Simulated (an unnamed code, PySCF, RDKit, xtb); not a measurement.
Complex: H2O (SMILES O) (first 3 atoms) with CH4O (SMILES CO); geometry from B3LYP-D3(BJ)/def2-TZVP, rigid monomers moved along the line of their centres of mass till H3···O5 is 2.18 Å.
(charge 0, multiplicity 1):
```xyz
9

O     -0.114     0.048    -0.310
H      0.660    -0.162    -0.840
H      0.098    -0.257     0.589
C      0.252     0.765     3.331
O      0.385    -0.524     2.728
H     -0.735     1.196     3.148
H      1.001     1.404     2.867
H      0.440     0.721     4.408
H     -0.281    -1.114     3.097
```

```
level                                                     interaction energy (kcal/mol)  minus MP2/CBS(aug-cc-pVDZ, aug-cc-pVTZ) + ΔCCSD(T)/aug-cc-pVDZ
--------------------------------------------------------  -----------------------------  --------------------------------------------------------------
MMFF94                                                                            -4.63                                                            0.37
UFF                                                                                3.47                                                            8.47
GFN-FF                                                                            -5.52                                                           -0.51
GFN2-xTB                                                                          -4.29                                                            0.72
HF/STO-3G (no counterpoise)                                                       -3.62                                                            1.38
HF/aug-cc-pVDZ                                                                    -3.95                                                            1.06
PBE-D3(BJ)/def2-TZVPPD                                                            -5.30                                                           -0.30
PBE-D4/def2-TZVPPD                                                                -5.26                                                           -0.26
B3LYP/3-21G (no counterpoise)                                                    -10.06                                                           -5.06
B3LYP/6-311+G** (no counterpoise)                                                 -5.36                                                           -0.36
wB97M-V/def2-TZVPPD                                                               -5.03                                                           -0.02
MP2/6-31G* (no counterpoise)                                                      -6.86                                                           -1.86
MP2/aug-cc-pVDZ                                                                   -4.77                                                            0.23
MP2/CBS(aug-cc-pVDZ, aug-cc-pVTZ) + ΔCCSD(T)/aug-cc-pVDZ                          -5.00                                                            0.00
```

 The comparison column counts from a level with limits of its own.

The rows run from -10.06 (B3LYP/3-21G (no counterpoise)) to 3.47 kcal/mol (UFF).

Monomers are frozen at their geometry in the pair; levels with a basis set take the counterpoise correction. Rows marked so take none. RDKit's UFF carries no charges.

Correlated levels freeze the cores. CBS(a, b) extrapolates the correlation energy as X⁻³ and adds the Hartree–Fock energy of set b. Rows in 3-21G, 6-311+G**, 6-31G*, STO-3G carry no dispersion term and start afresh at each structure (6-31G* with six Cartesian d functions). MP2/6-31G* freezes PySCF's default core.

Run with the unnamed code; PySCF for 3-21G rows, 6-311+G** rows, 6-31G* rows, STO-3G rows, the dispersion terms; RDKit for the force fields; xtb for the GFN methods. Values without a source in brackets are computed.
